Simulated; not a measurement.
CsCl-type CsAu, treated with PBE0 (plane waves, PAW).

Settings: plane-wave cutoff 460 eV, 6×6×6 k mesh, Fermi–Dirac smearing 0.01 eV, scalar-relativistic PAW data made under PBE.

Cell (measured lattice):

```yaml
crystal:
  lattice:
    - [4.25800, 0.00000, 0.00000]
    - [0.00000, 4.25800, 0.00000]
    - [0.00000, 0.00000, 4.25800]
  atoms:
    - { symbol: Au, position: [0.00000, 0.00000, 0.00000] }
    - { symbol: Cs, position: [0.50000, 0.50000, 0.50000] }
```

Estimate the band gap, smallest direct gap on the k points sampled and direct gap at Γ that the calculation returns.


band gap: 1.71 eV (on the SCF k mesh)
smallest direct gap on the k points sampled: 2.36 eV
direct gap at Γ: 8.34 eV

Note: cell and atoms aren't relaxed at this level (pressure 1.0 GPa).

Spin–orbit coupling is not included; with these elements it can move the gap by several tenths of an eV or more.

The computed numbers hold no vibrational or temperature effects.
